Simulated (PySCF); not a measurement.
Does the structure fit the spectrum?

A compound C₄H₈O₂ gives the data below (simulated from a calculation) and was assigned the structure `CC(C)C(=O)O`.

13C{1H} NMR (computed): δ 178.9 (C), 51.7 (CH3), 28.3 (CH2), 9.6 (CH3).

1H NMR (400 MHz, computed): δ 3.60 (s, 3H), 2.17 (q, J = 8.5 Hz, 2H), 1.04 (t, J = 8.5 Hz, 3H).

In vacuum, one conformer, fast rotation and ring inversion assumed for equivalent nuclei, no relativistic terms. J couplings at B3LYP/pcJ-1 (without the spin–dipole term); NMR shieldings at PBE0/pcSseg-1/GIAO; geometry: PBE0-D3(BJ)/def2-SVP; PySCF 2.14.

Scale: 1H and 13C vs TMS (reference shieldings calculated alike).

Q: Compare with the shifts computed for the proposed structure, pairing carbons in order of shift.

A: Structure with atom numbers: `[CH3:1][CH:2]([CH3:3])[C:4](=[O:5])[OH:6]`. Hydrogens are named by the atom that carries them.

```
atom  computed for proposal  given list  difference
  C4                  180.0       178.9        +1.1
  C2                   34.0        51.7       -17.7
  C1                   20.0        28.3        -8.3
  C3                   20.0         9.6       +10.4
```

The rms difference is 11.1 ppm and the largest -17.7 ppm at C2 (sp3 CH α to a carbonyl). The proposal also would give 3 carbon signals, not 4. The carbon types in order of shift don't match either: C, CH, CH3, CH3 for the proposal against C, CH3, CH2, CH3 in the data. The proposal doesn't fit.

Q: Which isomer fits?

A: methyl propanoate (SMILES CCC(=O)OC).

- Carbon types of the structure: 1 × C, 1 × CH2, 2 × CH3, which accounts for all hydrogens.
- δC 178.9: ester carbonyl carbon; lone-pair donation from the attached heteroatom keeps it upfield of a ketone carbonyl.
- δC 28.3: sp3 CH2 α to a carbonyl; α to the electron-withdrawing carbonyl group.
- δC 9.6: methyl carbon; aliphatic region, no heteroatom directly attached.
- δH 3.60: hydrogen on a methyl carbon bonded to O; its carbon carries O, hence the downfield position.
- The protons at 1.04 and 2.17 share a coupling of 8.5 Hz (vicinal).

The shifts were computed for this structure.

Splittings below 1 Hz are ignored in the labels, and close J values are merged. Unscaled 3J(H,H) at this level run about 9 % above measured values. Shifts are as computed. Against solution values, carbons near 30 ppm lie about +2 ppm off and those near 130 ppm about +4 ppm. Of 246 compounds with measured shifts, 49 miss one by over three times the rms of a fit or turn the order of signals round; such compounds aren't used in these exercises.

Wall time of the runs with 14 atoms in the input: PBE0/pcSseg-1 NMR shielding (2 runs), 9.5 to 11 s each; B3LYP/pcJ-1 indirect spin-spin coupling, 23 s. They ran on one thread (processor not recorded). This isn't a like-for-like benchmark.
